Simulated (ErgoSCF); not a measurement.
# [CF3]− (SMILES F[C-](F)F): a first try and a second

Aim: a single-point energy of [CF3]− at B3PW91(Ergo)/4-31G.

The calculation is run with ErgoSCF 3.8.

3 further runs of the same task are left out: 3 set aside as unsound or not needed.

### Step 1. The system as given

The species is [CF3]− (4 atoms), meant as a singlet with charge -1. As SMILES, `F[C-](F)F`. Geometry: relaxed at PBE0-D4/def2-TZVPD.

Bond lengths: F1–C2 1.420 Å, C2–F3 1.420 Å, C2–F4 1.420 Å. Angles: F1–C2–F3 100.0°, F1–C2–F4 100.0°, F3–C2–F4 100.0°.

### Step 2. Try one

The input, job.ego:

```
set_nthreads(1)
molecule_inline Angstrom
F  -1.222100 0.038800 0.331900
C  -0.066700 -0.100500 -0.481500
F  0.670200 -1.034400 0.293700
F  0.618700 1.096100 -0.144200
EOF
charge = -1
scf.max_number_of_iterations = 4
basis = "4-31G"
scf.output_mulliken_pop = 1
scf.use_diagonalization = 1
tmpdir = "."
XC.type = "Turbo"
scf.convergence_threshold = 1e-06
run "B3PW91"
```

Run with:

```console
$ ergo < job.ego
```

Standard output:

```text
INMA ERGO version 3.8
INMA F (charge=9.0) -2.309434 0.073321 0.627200
INMA C (charge=6.0) -0.126045 -0.189917 -0.909903
INMA F (charge=9.0) 1.266494 -1.954733 0.555013
INMA F (charge=9.0) 1.169174 2.071329 -0.272499
INMA  charge := -1
INMA  max_number_of_iterations := 4
INMA  basis := 4-31G
INMA Basis really set to 4-31G
INMA  output_mulliken_pop := 1
INMA  use_diagonalization := 1
INMA  type := Turbo
INMA  convergence_threshold := 1e-06
INMA running B3PW91
INDF      This is a DFT calculation of type: B3PW91
INDF Weighted mixed functional:
INDF               HF exchange:    0.20000
INDF                     PW91c:    0.81000
INDF                       VWN:    0.19000
INDF                     Becke:    0.72000
INDF                    Slater:    0.80000
INMA Running B3PW91
INSC SCF_general constructor, number of basis functions: 36
INSC Min internuclear distance:      2.68274 a.u.  =      1.41965 Angstrom
INSC Max internuclear distance:      4.11163 a.u.  =      2.17578 Angstrom
INSC Euclidean norm of overlap matrix =          3.27784170088  (acc 1.49e-08)
INSC Euclidean norm of invCholFactor after truncation =          7.85690712059
INSC Beginning of SCF cycle 1
INDF Grid for charge 9: 34 radial points, 5924 total, r=14.826495
INDF Grid for charge 6: 34 radial points, 6428 total, r=18.121271
INDF Generating Turbo grid Radint = 5e-09 AngInt: [ 6 29 ]
INDF Grid pruned from 24200 to 23621 grid points.
INDF Electrons:  34.0000278   8e-07: xc energy -21.117313 (serial)
INSC nuclearEnergy, energy_2el, energy = 119.483227, 227.248805, -241.153654
INSC Energy   1 =       -241.15365440818
INSC maxabs FDS-SDF is     9.93
INDE E_HOMO =         -0.03436440960
INDE E_LUMO =          0.23225240131
INSC Beginning of SCF cycle 2
INDF Electrons:  34.0000603   2e-06: xc energy -34.539531 (serial)
INSC nuclearEnergy, energy_2el, energy = 119.483227, 300.068480, -328.436832
INSC Energy   2 =       -328.43683238647
INSC maxabs FDS-SDF is     1.56
INSC using DIIS to get combined Fock matrix, number of iters used for DIIS:  2
INDE E_HOMO =          0.69727783708
INDE E_LUMO =          0.74983128154
INSC Beginning of SCF cycle 3
INDF Electrons:  33.9999986  -4e-08: xc energy -26.646133 (serial)
INSC nuclearEnergy, energy_2el, energy = 119.483227, 234.941927, -318.009303
INSC Energy   3 =       -318.00930314251  ( diff     10.427529243956997 )
INSC maxabs FDS-SDF is      1.5
INSC restarting DIIS because energy did not improve.
INSC mixing best Fock matrix so far with next one, stepLength =   0.400000
INDE E_HOMO =         -0.00782513876
INDE E_LUMO =          0.32019824122
INSC Beginning of SCF cycle 4
INDF Electrons:  34.0000368   1e-06: xc energy -31.102568 (serial)
INSC nuclearEnergy, energy_2el, energy = 119.483227, 270.077150, -336.472517
INSC Energy   4 =       -336.47251678352  ( diff     -8.035684397047930 )
INSC maxabs FDS-SDF is    0.497
TISC Main SCF loop took      0.55 usr cpu s       0.01 sys cpu s       0.57 wall s
INSC SCF: dipole_moment_x [atomic units] =      -0.02350767
INSC SCF: dipole_moment_y [atomic units] =      -0.03503630
INSC SCF: dipole_moment_z [atomic units] =      -0.17085246
INSC Sum of Mulliken charges (electrons):      34.0000000
INSC Mulliken charge of atom 0 =      -0.5803856
INSC Mulliken charge of atom 1 =       0.7410380
INSC Mulliken charge of atom 2 =      -0.5804228
INSC Mulliken charge of atom 3 =      -0.5802296
INSC Sum of Mulliken atomic charges:      -1.0000000
```

The script printed:

```text
Inline main molecule with 4 atoms.
```

Run time: 0.88 s. Hardware: 1 thread of Arm Neoverse V2, shared host; peak memory 0.26 GiB.

### Step 3. Diagnosis

The run stopped without converging.

The fault: the iteration cap is too low for convergence. To mend it: raise the iteration cap from 4.

### Step 4. Try two

The input, input.ego:

```
set_nthreads(1)
molecule_inline Angstrom
F       -1.222100       0.038800       0.331900
C       -0.066700      -0.100500      -0.481500
F        0.670200      -1.034400       0.293700
F        0.618700       1.096100      -0.144200
EOF
charge = -1
scf.convergence_threshold = 1e-06
scf.output_mulliken_pop = 1
scf.max_number_of_iterations = 100
basis = "4-31G"
scf.use_diagonalization = 1
XC.type = "Turbo"
tmpdir = "."
run "B3PW91"
```

Run with:

```console
$ ergo input.ego
```

Standard output:

```text
[...]
INDF Weighted mixed functional:
[...]
INSC Energy   1 =       -241.15365440818
[...]
INDE E_LUMO =          0.41385316184
[...]
INSC Energy  14 =       -337.05944446938  ( diff     -0.000000000015802 )
[...]
RESC CONVERGED after  14 iterations.
RESC FINAL ENERGY:       -337.05944446938
[...]
INSC SCF: dipole_moment_x [atomic units] =       0.05218688
INSC SCF: dipole_moment_y [atomic units] =       0.07889105
INSC SCF: dipole_moment_z [atomic units] =       0.37573172
[...]
```

Run time: 2.3 s. Hardware: 1 thread of Arm Neoverse V2, shared host; peak memory 0.26 GiB.

### Step 5. Outcome

At B3PW91(Ergo)/4-31G:

| quantity | value |
| --- | --- |
| total energy | -337.05944 Eh |

**Reading.** Mulliken charges run from -0.46 on F3 to +0.38 on C2.
